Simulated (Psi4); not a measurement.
# CH5MgN (MgMe(NH2)): PBE/6-311+G(d,p)

What is the energy change on altering one bond length of CH5MgN (MgMe(NH2)) at PBE/6-311+G**? 

Program for the calculation: Psi4 1.11.

## (1) Starting point

CH5MgN has 8 atoms, charge 0, and is taken as a singlet. SMILES: `[CH3][Mg][NH2]`. The shape comes from GFN1-xTB, which is rough for such elements, and wasn't checked as a minimum.

Bond lengths: Mg1–C2 2.088 Å, Mg1–N6 1.921 Å, C2–H3 1.088 Å, C2–H4 1.093 Å, C2–H5 1.091 Å, N6–H7 1.016 Å, N6–H8 1.014 Å. Angles: C2–Mg1–N6 148.3°, Mg1–C2–H3 115.4°, Mg1–C2–H4 106.1°, Mg1–C2–H5 109.3°, Mg1–N6–H7 110.7°, Mg1–N6–H8 114.8°, H3–C2–H4 108.6°, H3–C2–H5 108.6°, H4–C2–H5 108.6°, H7–N6–H8 105.4°.

## (2) The energy at PBE/6-311+G(d,p)

run.py reads:

```python
import psi4

psi4.set_memory('1600 MB')
psi4.set_num_threads(1)
psi4.core.set_output_file('ch5mgn.out', False)

geom = psi4.geometry("""
0 1
Mg
C 1 2.087874
H 2 1.088297 1 115.44043
H 2 1.092539 3 108.63829 1 118.98576
H 2 1.091038 3 108.58284 4 117.93659
N 1 1.92145 2 148.26917 3 162.37187
H 6 1.015923 1 110.6735 2 -104.89262
H 6 1.01437 7 105.44919 1 124.74067
symmetry c1
""")

psi4.set_options({
    'basis': '6-311+G**',
    'puream': True,
    'e_convergence': 1e-09,
    'd_convergence': 1e-08,
    'scf_type': 'pk',
    'dft_radial_points': 99,
    'dft_spherical_points': 590,
})

result, w = psi4.energy('pbe', return_wfn=True)
psi4.oeprop(w, 'MAYER_INDICES', 'DIPOLE', 'LOWDIN_CHARGES')
print(f'pbe energy: {result:.10f} Eh')
```

Launch:

```console
$ python run.py
```

ch5mgn.out:

```text
=> Loading Basis Set <=

    Name: 6-311+G**
    Role: ORBITAL
    Keyword: BASIS

         ---------------------------------------------------------
                                   SCF
                              RKS Reference
                        1 Threads,   1525 MiB Core
         ---------------------------------------------------------

  ==> Geometry <==

    Molecular point group: c1
    Full point group: C1

    Geometry (in Angstrom), charge = 0, multiplicity = 1:

       Center              X                  Y                   Z               Mass
    ------------   -----------------  -----------------  -----------------  -----------------
         MG           0.092667228070    -0.274498858056    -0.094061974909    23.985041697000
         C            0.092667228070    -0.274498858056     1.993812025091    12.000000000000
         H            0.092667228070    -1.257266305152     2.461314436997     1.007825032230
[... 4 lines of this table left out ...]
         H            0.499843580319     0.560427002277    -2.438135842513     1.007825032230

  Running in c1 symmetry.

  Rotational constants: A =      1.99347  B =      0.13237  C =      0.12949 [cm^-1]
  Rotational constants: A =  59762.79495  B =   3968.29305  C =   3882.06940 [MHz]
  Nuclear repulsion =   81.281143544615375

[... 120 lines left out ...]
                        Total Energy        Delta E     RMS |[F,P]|
[... 3 lines left out ...]
   @RKS iter   2:  -289.80331250340203    4.85999e+00   2.26884e-02 ADIIS/DIIS
[... 2 lines left out ...]
   @RKS iter   5:  -295.72209269298696   -1.73479e-01   7.94970e-04 ADIIS/DIIS
[... 2 lines left out ...]
   @RKS iter   8:  -295.72572271082583   -6.44234e-06   8.24662e-06 DIIS
[... 2 lines left out ...]
   @RKS iter  11:  -295.72572319379236   -7.27141e-10   5.25604e-08 DIIS
[... 2 lines left out ...]
  Energy and wave function converged.
[... 35 lines left out ...]
    Nuclear Repulsion Energy =             81.2811435446153752
[... 2 lines left out ...]
    DFT Exchange-Correlation Energy =     -30.4847111346143649
[... 2 lines left out ...]
    Total Energy =                       -295.7257231938135078
[... 16 lines left out ...]
 Dipole Z            :         -2.6436763            2.3589160           -0.2847604
[... 18 lines left out ...]
 Dipole Z            :         -2.6436763            2.3589160           -0.2847604
[... 2 lines left out ...]
 ------------------------------------------------------------------------------------
  Lowdin Charges: (a.u.)
   Center  Symbol    Alpha    Beta     Spin     Total
       1    MG     5.71976  5.71976  0.00000  0.56048
       2     C     3.21956  3.21956  0.00000 -0.43912
       3     H     0.47415  0.47415  0.00000  0.05170
[... 4 lines of this table left out ...]
       8     H     0.46138  0.46138  0.00000  0.07723

  Total alpha = 15.00000, Total beta = 15.00000, Total charge =  0.00000

  Mayer Bond Indices:

  Irrep: 1 Size: 8 x 8

                 1                   2                   3                   4                   5

    1     0.00000000000000     0.89779534049765     0.00322809259420     0.01585318708118     0.01177233115196
    2     0.89779534049765     0.00000000000000     0.95420888392161     0.94079154912301     0.94469605259109
    3     0.00322809259420     0.95420888392161     0.00000000000000    -0.00671206594806    -0.00662127028956
[... 4 lines of this table left out ...]
    8     0.01549437396926     0.00351229998976     0.00012450259642     0.00012598296855    -0.00000131637242

                 6                   7                   8

    1     0.81806673544871     0.02088010702958     0.01549437396926
    2    -0.03416218435116     0.00393904750843     0.00351229998976
    3     0.00068572669123     0.00015062421135     0.00012450259642
[... 4 lines of this table left out ...]
    8     0.95510189167153    -0.00743251901074     0.00000000000000

  Atomic Valences:

 #  #
 Irrep: 1
      1:    1.783090167772526
      2:    3.710780989280397
      3:    0.945064493777184
      4:    0.944889670932393
      5:    0.945068490890176
      6:    2.695785575634237
      7:    0.971188200982065
      8:    0.966925215812355
```

Standard output:

```text
pbe energy: -295.7257231938 Eh
```

It took 44 s on 1 thread of AMD EPYC, shared host; peak memory 0.71 GiB.

## (3) The distorted shape

ch5mgn.dat reads:

```
memory 1600 MB

molecule m {
  Mg    -0.291359     1.226415     1.787268
  C     -0.156949     0.873285     3.840668
  H     -0.051049     1.760695     4.461698
  H      0.722601     0.240885     3.982458
  H     -1.038839     0.321715     4.169918
  N     -0.016380    -0.293150    -2.147770
  H      0.843820     0.014900    -2.591910
  H     -0.761790    -0.000480    -2.770390
  units angstrom
  symmetry c1
}

set {
  puream true
  e_convergence 1e-09
  d_convergence 1e-08
  scf_type pk
  dft_radial_points 99
  dft_spherical_points 590
}

E, wfn = energy("pbe/6-311+G**", return_wfn=True)
oeprop(wfn, "DIPOLE", "MAYER_INDICES", "LOWDIN_CHARGES")
```

Launch:

```console
$ psi4 -n 1 ch5mgn.dat ch5mgn.out
```

ch5mgn.out (excerpt; [...] marks lines left out):

```text
[...]
  Running in c1 symmetry.
[...]
  Nuclear repulsion =   62.616365033358072
[...]
   @RKS iter   4:  -295.28206229240857   -2.73810e+00   5.89721e-03 DIIS/ADIIS
[...]
   @RKS iter  20:  -295.59871603999136   -4.74074e-11   2.03033e-09 DIIS
[...]
```

It took 62 s on 1 thread of AMD EPYC, shared host; peak memory 0.69 GiB.

## (4) What came out

Level: PBE/6-311+G**.

```
                                                          quantity          value
                                         first shape: total energy  -295.72572 Eh
                                        first shape: dipole moment         2.48 D
                                          first shape: HOMO energy       -5.16 eV
                                          first shape: LUMO energy       -1.84 eV
                                        first shape: HOMO–LUMO gap        3.33 eV
                                     distorted shape: total energy  -295.59872 Eh
                                    distorted shape: dipole moment         4.71 D
                                      distorted shape: HOMO energy       -4.25 eV
                                      distorted shape: LUMO energy       -3.82 eV
                                    distorted shape: HOMO–LUMO gap        0.43 eV
energy change with the Mg1–N6 bond stretched from 1.921 to 4.227 Å       3.456 eV
```

One bond (distorted shape) is far stretched, which a spin-restricted single reference describes badly; a broken-symmetry solution may lie lower. With the Mg1–N6 bond stretched from 1.921 to 4.227 Å the energy rises by 3.46 eV (80 kcal/mol). The first shape isn't relaxed at this level, so the change isn't measured from a minimum. A restricted reference can't describe the breaking bond well at this length.
